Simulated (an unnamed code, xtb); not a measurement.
One start relaxed at several levels (xtb for GFN2-xTB, else the unnamed code in def2-TZVP; correlated levels with the program's default frozen cores; the unnamed code runs unrestricted): H2N (intended: SMILES [NH2]), every atom displaced at random, sigma 0.10 A.

```xyz
3

N     -0.2498     0.0247     0.1563
H      0.1688    -0.5898     0.4916
H      0.0811     0.5651    -0.6479
```
Charge 0, spin multiplicity 2.

Bonds are judged by distance (1.2 times the sum of covalent radii, 1.32 for bridging hydrogen, 1.5 where pieces are held stiffly; atoms across a flat four-ring of two O, N, S or halogen bridges, and doubly bridged s-block atoms, are not joined).

The multiplicity alone is fixed; the levels may sit in different spatial states.

```
level     first stationary point  lowering from it (kcal/mol)  final structure  point group  N–H bonds (Å)  lowest mode (cm⁻¹)  rough cost (core-s, shared machine)
--------  ----------------------  ---------------------------  ---------------  -----------  -------------  ------------------  -----------------------------------
GFN2-xTB                 minimum                          0.0       same bonds          C2v          1.014                1298                                    -
HF                       minimum                          0.0       same bonds          C2v          1.010                1638                                    3
MP2                      minimum                          0.0       same bonds          C2v          1.024                1548                                    6
CCSD(T)                  minimum                          0.0       same bonds          C2v              ?                   ?                                   60
```

Task: Estimate the withheld CCSD(T) entries.

Result: 
- CCSD(T), N–H bonds (Å): 1.029
- CCSD(T), lowest mode (cm⁻¹): 1546

GFN2-xTB: This xTB method has no spin polarisation; the multiplicity only sets the occupations.
HF: At the end point <S²> = 0.76.
MP2, CCSD(T): At the end point <S²> of the reference = 0.76.
